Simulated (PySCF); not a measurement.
Compound: 2-cyclopenten-1-one, C₅H₆O.
Z-matrix (Å and degrees, GFN2-xTB geometry), rows numbered from 1:
```
O 
C   1  1.2064
C   2  1.4690  1  127.46
C   3  1.3314  2  110.67  1   179.71
C   4  1.4932  3  112.90  2     0.11
C   2  1.5226  1  125.87  3   179.91
H   3  1.0749  2  122.16  1    -0.14
H   4  1.0775  3  126.09  2  -179.90
H   5  1.0922  4  110.48  3   120.93
H   5  1.0922  4  110.49  3  -120.76
H   6  1.0898  2  109.18  1    58.88
H   6  1.0898  2  109.20  1   -58.18
```

Probes without a nucleus sit at each ring's centroid and 1 Å off its mean plane on both sides; NICS is minus the shielding there, NICSzz its component along the normal. Level: GIAO PBE0/pcSseg-1 (PySCF, non-relativistic, gas phase) on the GFN2-xTB geometry, one conformer.

Ring bond lengths (Å), with Mayer bond orders in brackets: C2–C3 1.469 (1.03), C3–C4 1.331 (1.75), C4–C5 1.493 (1.04), C5–C6 1.530 (1.01), C6–C2 1.523 (0.99).

**Question.** Give the NICS values of each ring in ppm.

**Answer.** 
```
          ring                                                    type  NICS(0)  NICS(1), two faces  NICS(1)zz, two faces  rms pucker (Å)  centre to ring atoms, mean (Å)
C2–C3–C4–C5–C6  5-membered carbocycle; formal bonds 1 double, 4 single      1.4         -3.2 / -3.3           -5.3 / -5.3            0.00                            1.25
```

**Question.** What can be read from them?

**Answer.** 
- C2–C3–C4–C5–C6: mean NICS(1)zz -5.3 ppm, shielded. C5, C6 have four or more neighbours, and the NICS criterion for π rings isn't applied.

**Question.** At the first NICS(1) probe listed for ring C2–C3–C4–C5–C6, 1 Å off the ring, what do the in-plane components average?

**Answer.** The isotropic value is a third of the trace: (3 × -3.2 − (-5.3))/2 = -2.2 ppm.

Run time: the PBE0/pcSseg-1 NMR shielding run behind this (12 atoms in its input) took 17 s on one thread (processor not recorded).
